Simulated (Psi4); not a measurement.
# C3H7N (azetidine): PBE/cc-pVDZ

Aim: the energy change on altering one bond length of C3H7N (azetidine) at PBE/cc-pVDZ, from 2 runs. 

The calculation is run with Psi4 1.11.

1 further run of the same task is left out (set aside as unsound or not needed). Runs told in other sessions of the task aren't counted.

## Step 1: The structure to begin with

The species is C3H7N (11 atoms), meant as a singlet with charge 0. As SMILES, `C1CNC1`. The coordinates come from a PBE0-D4/def2-TZVP relaxation.

Bond lengths: C1–C2 1.537 Å, C2–N3 1.472 Å, C1–C4 1.537 Å, N3–C4 1.472 Å, C1–H5 1.090 Å, C1–H6 1.089 Å, C2–H7 1.099 Å, C2–H8 1.093 Å, N3–H9 1.012 Å, C4–H10 1.099 Å, C4–H11 1.093 Å. Some angles: C1–C2–N3 88.6°, C2–C1–C4 85.6°, C2–N3–C4 90.4°, C1–C4–N3 88.6°, C1–C2–H7 111.6°, C1–C2–H8 118.0°, N3–C2–H7 114.1°, N3–C2–H8 114.8°, C2–C1–H5 112.1°, C2–C1–H6 117.8°.

## Step 2: Energy and gradient at PBE/cc-pVDZ

Contents of c3h7n.inp:

```
memory 2200 mb

molecule system {
  0 1
  C     -0.695400     0.475810    -0.497970
  C     -0.594330    -0.329730     0.806540
  N      0.647910    -0.931170     0.296130
  C      0.802540     0.175340    -0.661540
  H     -1.300640    -0.032390    -1.248690
  H     -0.999030     1.519150    -0.427920
  H     -0.450250     0.325550     1.676690
  H     -1.391130    -1.043390     1.031510
  H      1.395250    -1.041810     0.969150
  H      1.423960     1.003210    -0.293070
  H      1.161100    -0.120580    -1.650830
  units angstrom
  symmetry c1
  no_reorient
  no_com
}

set {
  puream               true
  e_convergence        1e-09
  d_convergence        1e-08
  scf_type             pk
  dft_radial_points    99
  dft_spherical_points 590
}

E, wfn = gradient('pbe/cc-pVDZ', return_wfn=True)
```

Started as:

```
$ psi4 -i c3h7n.inp -o c3h7n.out -n 1
```

c3h7n.out:

```text
[...]
  Running in c1 symmetry.
[...]
  Nuclear repulsion =  129.351746507173630
[...]
  Multiplicity = 1
[...]
  Nalpha       = 16
  Nbeta        = 16
[...]
    Number of basis functions: 91
[...]
   @RKS iter   1:  -172.54502216764683    1.88480e-01   1.01060e-02 ADIIS/DIIS
[...]
   @RKS iter  11:  -173.01044937607219   -2.33058e-11   6.16415e-09 DIIS
[...]
    Orbital Energies [Eh]
    ---------------------
    Doubly Occupied:
       1A    -13.971479     2A     -9.910901     3A     -9.910900
       4A     -9.889758     5A     -0.846977     6A     -0.645550
       7A     -0.601614     8A     -0.493699     9A     -0.460672
      10A     -0.425215    11A     -0.354881    12A     -0.335472
      13A     -0.313477    14A     -0.287096    15A     -0.275109
      16A     -0.173725
[...]
  @RKS Final Energy:  -173.01044937607219
   => Energetics <=
    Nuclear Repulsion Energy =            129.3517465071736297
    One-Electron Energy =                -488.6247718264456239
    Two-Electron Energy =                 211.8740197072252158
    DFT Exchange-Correlation Energy =     -25.6114437640254238
    Empirical Dispersion Energy =           0.0000000000000000
    VV10 Nonlocal Energy =                  0.0000000000000000
    Total Energy =                       -173.0104493760721880
[...]
 Multipole Moments:
 ------------------------------------------------------------------------------------
     Multipole            Electronic (a.u.)      Nuclear  (a.u.)        Total (a.u.)
 ------------------------------------------------------------------------------------
 L = 1.  Multiply by 2.5417464519 to convert [e a0] to [Debye]
 Dipole X            :         -2.6531183            2.7429186            0.0898002
 Dipole Y            :          7.8584859           -7.5209777            0.3375082
 Dipole Z            :          0.1790171            0.0225444            0.2015615
 Magnitude           :                                                    0.4032405
[...]
  -Total Gradient:
     Atom            X                  Y                   Z
    ------   -----------------  -----------------  -----------------
       1       -0.001498822114     0.000108208455    -0.001388413334
       2       -0.002458035227     0.000206236342     0.001683004863
       3        0.005677914273     0.009736995526     0.008752421691
       4        0.001258044932     0.001552659645    -0.002215799939
       5        0.006146503438     0.005044711024     0.007583970880
       6        0.003218092349    -0.010641967972    -0.000598693813
       7       -0.000079902429    -0.007338893512    -0.009574139658
       8        0.008902987841     0.007464801808    -0.003042205671
       9       -0.010190185384     0.000905100399    -0.009385061528
      10       -0.006638791641    -0.009712005967    -0.002683707986
      11       -0.004336606062     0.002675472567     0.010870221509
[...]
```

Wall time 41 s (1 thread of AMD EPYC 7R43 (Zen 3), shared host); peak memory 1.2 GiB.

## Step 3: The distorted shape at the same level

Contents of run.py:

```python
import psi4

psi4.set_memory(2200000000)
psi4.set_num_threads(1)
psi4.set_output_file('output.dat', False)

geom = psi4.geometry("""
C     -0.575906     0.582836    -0.531708
C     -0.474836    -0.222704     0.772802
N      0.767404    -0.824144     0.262392
C      0.922034     0.282366    -0.695278
H     -1.181146     0.074636    -1.282428
H     -0.879536     1.626176    -0.461658
H     -0.330756     0.432576     1.642952
H     -1.391130    -1.043390     1.031510
H      1.514744    -0.934784     0.935412
H      1.543454     1.110236    -0.326808
H      1.280594    -0.013554    -1.684568
units angstrom
symmetry c1
no_reorient
no_com
""")

psi4.set_options({
    'basis': 'cc-pVDZ',
    'puream': True,
    'e_convergence': 1e-09,
    'd_convergence': 1e-08,
    'scf_type': 'pk',
    'dft_radial_points': 99,
    'dft_spherical_points': 590,
})

result, w = psi4.gradient("PBE", return_wfn=True)
psi4.oeprop(w, "DIPOLE", "WIBERG_LOWDIN_INDICES", "QUADRUPOLE")
print('gradient / Eh bohr^-1')
print(result.np.round(6))
print(f'energy = {w.energy():.10f} Eh')
```

Started as:

```
$ python run.py
```

output.dat, shortened:

```text
[...]
  Running in c1 symmetry.
[...]
  Nuclear repulsion =  128.694824966498686
[...]
  Multiplicity = 1
[...]
  Nalpha       = 16
  Nbeta        = 16
[...]
    Number of basis functions: 91
[...]
   @RKS iter   1:  -172.52941299660120    1.63618e-01   1.01665e-02 DIIS/ADIIS
[...]
   @RKS iter  12:  -173.00188614291588   -1.19371e-11   4.65480e-09 DIIS
[...]
    Orbital Energies [Eh]
    ---------------------
    Doubly Occupied:
       1A    -13.974982     2A     -9.925637     3A     -9.913334
       4A     -9.891787     5A     -0.849297     6A     -0.647440
       7A     -0.596553     8A     -0.491941     9A     -0.461534
      10A     -0.417549    11A     -0.356897    12A     -0.332098
      13A     -0.313972    14A     -0.288784    15A     -0.271885
      16A     -0.175782
[...]
  @RKS Final Energy:  -173.00188614291588
   => Energetics <=
    Nuclear Repulsion Energy =            128.6948249664986861
    One-Electron Energy =                -487.3037774129842319
    Two-Electron Energy =                 211.1666305158132673
    DFT Exchange-Correlation Energy =     -25.5595642122435898
    Empirical Dispersion Energy =           0.0000000000000000
    VV10 Nonlocal Energy =                  0.0000000000000000
    Total Energy =                       -173.0018861429158790
[...]
  -Total Gradient:
     Atom            X                  Y                   Z
    ------   -----------------  -----------------  -----------------
       1        0.000002322974     0.001393508447    -0.001298749338
       2        0.039130697558     0.041679797509    -0.007646027387
       3        0.008430944989     0.008693390452     0.006702157667
       4        0.001914085828     0.001343323288    -0.002392160219
       5        0.005868022730     0.004769405755     0.007626648509
       6        0.003409315619    -0.010588369648    -0.000950560534
       7        0.002038644784    -0.004708314062    -0.010318905316
       8       -0.040131232563    -0.037356823799     0.009834939870
       9       -0.009918937774     0.001422712970    -0.009718406199
      10       -0.006549122886    -0.009462861216    -0.002688777078
      11       -0.004192801419     0.002815466949     0.010850836999
[...]
```

The script printed:

```text
gradient / Eh bohr^-1
[[ 2.0000e-06  1.3940e-03 -1.2990e-03]
 [ 3.9131e-02  4.1680e-02 -7.6460e-03]
 [ 8.4310e-03  8.6930e-03  6.7020e-03]
 [ 1.9140e-03  1.3430e-03 -2.3920e-03]
 [ 5.8680e-03  4.7690e-03  7.6270e-03]
 [ 3.4090e-03 -1.0588e-02 -9.5100e-04]
 [ 2.0390e-03 -4.7080e-03 -1.0319e-02]
 [-4.0131e-02 -3.7357e-02  9.8350e-03]
 [-9.9190e-03  1.4230e-03 -9.7180e-03]
 [-6.5490e-03 -9.4630e-03 -2.6890e-03]
 [-4.1930e-03  2.8150e-03  1.0851e-02]]
energy = -173.0018861429 Eh
```

Wall time 39 s (1 thread of AMD EPYC 7R43 (Zen 3), shared host); peak memory 1.1 GiB.

## Step 4: Outcome

Level: PBE/cc-pVDZ.

```
                                                         quantity          value
                                        first shape: total energy  -173.01045 Eh
                                       first shape: dipole moment         1.02 D
                                         first shape: HOMO energy       -4.73 eV
                                         first shape: LUMO energy        0.99 eV
                                       first shape: HOMO–LUMO gap        5.72 eV
                            first shape: largest force on an atom     0.734 eV/Å
                                    distorted shape: total energy  -173.00189 Eh
                                   distorted shape: dipole moment         1.14 D
                                     distorted shape: HOMO energy       -4.78 eV
                                     distorted shape: LUMO energy        0.91 eV
                                   distorted shape: HOMO–LUMO gap        5.69 eV
                        distorted shape: largest force on an atom     2.966 eV/Å
energy change with the C2–H8 bond stretched from 1.093 to 1.257 Å       0.233 eV
```

**Reading.** With the C2–H8 bond stretched from 1.093 to 1.257 Å the energy rises by 0.23 eV (22.5 kJ/mol). The first shape isn't relaxed at this level, so the change isn't measured from a minimum. The largest force (first shape) is 0.73 eV/Å: the shape isn't a stationary point for this species at this level. With no_com the log's rotational constants are taken about the origin, not the centre of mass, so they aren't the molecule's.
